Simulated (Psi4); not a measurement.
# C3H4F2 (SMILES F/C=C\CF): a chain of runs

Aim: a geometry optimisation (r2SCAN-D4/def2-SVP), then vibrational wavenumbers of C3H4F2. 

The results are computed with Psi4 1.11.

## 1. The structure to begin with

C3H4F2 has 9 atoms, charge 0, and is taken as a singlet. SMILES: `F/C=C\CF`. The coordinates come from a PBE0-D4/def2-TZVP relaxation. This is one conformer, not always the lowest. The run starts from this shape.

Bond lengths: F1–C2 1.336 Å, C2–C3 1.320 Å, C3–C4 1.485 Å, C4–F5 1.387 Å, C2–H6 1.084 Å, C3–H7 1.084 Å, C4–H8 1.095 Å, C4–H9 1.091 Å. Some angles: F1–C2–C3 122.6°, C2–C3–C4 124.9°, C3–C4–F5 109.9°, F1–C2–H6 112.2°, C3–C2–H6 125.2°, C2–C3–H7 117.2°, C4–C3–H7 117.9°, C3–C4–H8 111.0°, C3–C4–H9 111.5°, F5–C4–H8 107.0°.

## 2. A geometry optimisation at r2SCAN-D4/def2-SVP (density fitting) (run 1)

run.py reads:

```python
import psi4

psi4.set_memory('1600 MB')
psi4.set_num_threads(1)
psi4.core.set_output_file('psi4.out', False)

geom = psi4.geometry("""
0 1
F     -1.771300     0.696200    -0.764200
C     -0.756800    -0.083800    -1.148800
C      0.269900    -0.355400    -0.364300
C      0.439500     0.155200     1.019400
F      1.656600     0.811400     1.133700
H     -0.888900    -0.458700    -2.156900
H      1.042400    -1.001300    -0.765600
H      0.449800    -0.666700     1.742700
H     -0.352600     0.856800     1.286900
units angstrom
""")

psi4.set_options(dict(basis='def2-SVP', geom_maxiter=60))

E = psi4.optimize('r2scan-d4')
print(f'r2scan-d4 energy: {E:.10f} Eh')
print(geom.to_string(dtype='xyz', units='Angstrom'))
```

Launch:

```sh
$ python run.py
```

psi4.out:

```text
[...]
  Running in c1 symmetry.
[...]
  Nuclear repulsion =  168.442552110584870
[...]
  Multiplicity = 1
[...]
  Nalpha       = 20
  Nbeta        = 20
[...]
    Number of basis functions: 90
[...]
   @DF-RKS iter   1:  -315.73816325563200   -1.85829e-01   7.23013e-03 DIIS/ADIIS
[...]
   @DF-RKS iter   8:  -315.97090929607339   -1.19371e-12   2.63675e-09 DIIS
[...]
    Orbital Energies [Eh]
    ---------------------
    Doubly Occupied:
       1A    -24.516376     2A    -24.467171     3A    -10.143955
       4A    -10.129233     5A    -10.062970     6A     -1.177858
       7A     -1.122490     8A     -0.760800     9A     -0.653337
      10A     -0.558006    11A     -0.504395    12A     -0.478498
      13A     -0.454535    14A     -0.434267    15A     -0.428250
      16A     -0.391328    17A     -0.351515    18A     -0.303854
      19A     -0.301051    20A     -0.246582
[...]
  @DF-RKS Final Energy:  -315.97090929607339
   => Energetics <=
    Nuclear Repulsion Energy =            167.7003993493725318
    One-Electron Energy =                -767.4040753610082675
    Two-Electron Energy =                 322.2166161335183006
    DFT Exchange-Correlation Energy =     -38.4826479875156053
    Empirical Dispersion Energy =          -0.0012014304403261
    VV10 Nonlocal Energy =                  0.0000000000000000
    Total Energy =                       -315.9709092960733869
[...]
 Multipole Moments:
 ------------------------------------------------------------------------------------
     Multipole            Electronic (a.u.)      Nuclear  (a.u.)        Total (a.u.)
 ------------------------------------------------------------------------------------
 L = 1.  Multiply by 2.5417464519 to convert [e a0] to [Debye]
 Dipole X            :         -0.6613672            0.3759424           -0.2854248
 Dipole Y            :          2.5659654           -3.1678188           -0.6018535
 Dipole Z            :          0.0404980           -0.3346970           -0.2941990
 Magnitude           :                                                    0.7281813
[...]
  -Total Gradient:
     Atom            X                  Y                   Z
    ------   -----------------  -----------------  -----------------
       1        0.000080119869    -0.000168328002    -0.000060388677
       2        0.000077580652     0.000134877701    -0.000155714937
       3       -0.000017497820    -0.000047443769     0.000042871244
       4       -0.000179640490    -0.000111202736    -0.000088975391
       5        0.000104109865    -0.000061265401     0.000016434276
       6        0.000100754598    -0.000123548892    -0.000035550336
       7        0.000002991838    -0.000132543212     0.000017118089
       8       -0.000035142371    -0.000075465358    -0.000000382640
       9       -0.000153978778    -0.000044782160    -0.000038252025
[...]
```

On the terminal:

```text
Some dependencies such as QCElemental have not yet finished migration to pydantic v2. If issues are encountered please downgrade pydantic or upgrade QCElemental as appropriate
Optimizer: Optimization complete!
r2scan-d4 energy: -315.9709092961 Eh
9
0 1 C3F2H4
F                    -1.749480682369     0.386282689085    -0.770111420403
C                    -0.733789050598    -0.388711121544    -1.172812072791
C                     0.309187044924    -0.662733715187    -0.387712305023
C                     0.475933072705    -0.144666115881     0.999349793351
F                     1.698506225646     0.501104763325     1.124584431681
H                    -0.874880933700    -0.764343168943    -2.191527896437
H                     1.093078002714    -1.310122598128    -0.793248280570
H                     0.462327403335    -0.973985993165     1.730936129458
H                    -0.330800597480     0.562292882496     1.253516414966
```

Run time: 35 s. Hardware: 1 thread of AMD EPYC 9R45 (Zen 5), shared host; peak memory 1.3 GiB.

The path in brief:

```
step  energy from the first frame kept (eV)  largest force (eV/Å)
   0                                 0.0000                0.5790
   1                                -0.0157                0.0677
   2                                -0.0161                0.0327
   3                                -0.0161                0.0118
```

After the run. Bond lengths: F1–C2 1.340 Å, C2–C3 1.334 Å, C3–C4 1.490 Å, C4–F5 1.388 Å, C2–H6 1.095 Å, C3–H7 1.095 Å, C4–H8 1.106 Å, C4–H9 1.102 Å. Some angles: F1–C2–C3 122.3°, C2–C3–C4 124.3°, C3–C4–F5 110.1°, F1–C2–H6 112.4°, C3–C2–H6 125.3°, C2–C3–H7 117.6°, C4–C3–H7 118.1°, C3–C4–H8 110.7°, C3–C4–H9 110.8°, F5–C4–H8 107.5°.

## 3. Vibrational wavenumbers at r2SCAN-D4/def2-SVP (density fitting) (run 2)

c3h4f2.in reads:

```
memory 1600 MB

molecule system {
  0 1
  F
  C 1 R2
  C 2 R3 1 A3
  C 3 R4 2 A4 1 D4
  F 4 R5 3 A5 2 D5
  H 2 R6 3 A6 4 D6
  H 3 R7 2 A7 6 D7
  H 4 R8 5 A8 3 D8
  H 4 R9 8 A9 5 D9

  R2 = 1.339557
  R3 = 1.333893
  A3 = 122.32859
  R4 = 1.490013
  A4 = 124.3319
  D4 = -0.47667
  R5 = 1.388304
  A5 = 110.13627
  D5 = -125.6564
  R6 = 1.094892
  A6 = 125.3036
  D6 = -179.67717
  R7 = 1.094558
  A7 = 117.60752
  D7 = 0.41743
  R8 = 1.105972
  A8 = 107.45514
  D8 = 120.6764
  R9 = 1.102366
  A9 = 108.62493
  D9 = -117.76714
}

set basis def2-SVP
set reference rks
set t 500.0
set rotational_symmetry_number 1

frequencies("r2scan-d4")
print_variables()
```

Launch:

```sh
$ psi4 -i c3h4f2.in -o c3h4f2.out -n 1
```

c3h4f2.out:

```text
[...]
  Running in c1 symmetry.
[...]
  Nuclear repulsion =  167.700397050962437
[...]
  Multiplicity = 1
[...]
  Nalpha       = 20
  Nbeta        = 20
[...]
    Number of basis functions: 90
[...]
   @DF-RKS iter   1:  -315.74354928340080   -2.26285e-01   7.14440e-03 DIIS/ADIIS
[...]
   @DF-RKS iter  12:  -315.97090643978919   -1.30171e-11   9.42476e-09 DIIS
[...]
  @DF-RKS Final Energy:  -315.97090643978919
   => Energetics <=
    Nuclear Repulsion Energy =            167.6912525298280912
    One-Electron Energy =                -767.3866421593971836
    Two-Electron Energy =                 322.2075264189777499
    DFT Exchange-Correlation Energy =     -38.4818417906181693
    Empirical Dispersion Energy =          -0.0012014385797831
    VV10 Nonlocal Energy =                  0.0000000000000000
    Total Energy =                       -315.9709064397891893
[...]
  -Total Gradient:
     Atom            X                  Y                   Z
    ------   -----------------  -----------------  -----------------
       1        0.000078741710     0.000032532837     0.000170344313
       2       -0.000204217104     0.000079488294     0.000032817503
       3        0.000111147027    -0.000050774558     0.000058865868
       4        0.000056002591     0.000267326606     0.000787646080
       5        0.000043353757    -0.000088384320     0.000156659279
       6        0.000035271057     0.000000922944     0.000159456367
       7        0.000113208891     0.000007918180     0.000073878966
       8        0.000265258202    -0.000094920883     0.000265432196
       9       -0.000088520325     0.000202389887    -0.001265410359
[...]
  ==> Harmonic Vibrational Analysis <==
[...]
  Freq [cm^-1]                 86.6457             226.3430            294.7921
[...]
  IR activ [km/mol]             2.9077              4.4493              8.8115
[...]
  Freq [cm^-1]                 528.5385            681.3271            782.2678
[...]
  IR activ [km/mol]            10.3630              8.7015             26.3700
[...]
  Freq [cm^-1]                1060.1811           1148.3481           1244.2769
[...]
  IR activ [km/mol]            157.4824            39.3921             34.3367
[...]
  Freq [cm^-1]                1269.1520           1362.2369           1430.5471
[...]
  IR activ [km/mol]            21.5557             11.0305             17.6345
[...]
  Freq [cm^-1]                1481.0665           1743.3614           3023.1745
[...]
  IR activ [km/mol]             0.8491             87.3167             37.9708
[...]
  Freq [cm^-1]                3102.1029           3186.5972           3208.1862
[...]
  IR activ [km/mol]            17.8286              0.4253              8.2570
[...]
  Total E_0, Enthalpy at 0 [K]                                                         -315.90533210 [Eh]
[...]
  Total H, Enthalpy at  500.00 [K]                                                     -315.89186877 [Eh]
[...]
  Total G, Gibbs energy at  500.00 [K]                                                 -315.95968624 [Eh]
[...]
```

The script printed:

```text
Warning: used thermodynamics relations inappropriate for low-frequency modes: ['86.6457' '226.3430' '294.7921' '528.5385']
```

Run time: 8.3 min. Hardware: 1 thread of AMD EPYC 9R45 (Zen 5), shared host; peak memory 1.3 GiB.

## 4. Summary of results

| quantity | value |
| --- | --- |
| run 1, r2SCAN-D4/def2-SVP: total energy at the end | -315.97091 Eh |
| run 1, r2SCAN-D4/def2-SVP: dipole moment | 1.85 D |
| run 1, r2SCAN-D4/def2-SVP: HOMO energy | -6.71 eV |
| run 1, r2SCAN-D4/def2-SVP: LUMO energy | -0.84 eV |
| run 1, r2SCAN-D4/def2-SVP: HOMO–LUMO gap | 5.87 eV |
| run 1, r2SCAN-D4/def2-SVP: dispersion energy | -3.15 kJ/mol |
| run 2, r2SCAN-D4/def2-SVP: lowest harmonic wavenumber | 87 cm⁻¹ |
| run 2, r2SCAN-D4/def2-SVP: highest harmonic wavenumber | 3208 cm⁻¹ |
| run 2, r2SCAN-D4/def2-SVP: zero-point energy | 172.2 kJ/mol |
| run 2, r2SCAN-D4/def2-SVP: ideal-gas entropy at 500 K (symmetry number 1 as used) | 85.1 cal/(mol K) |

The optimisation (run 1, r2SCAN-D4/def2-SVP) took 4 steps and changed the energy by -0.016 eV. All 21 modes (run 2, r2SCAN-D4/def2-SVP) are real, so the shape is a minimum at this level.
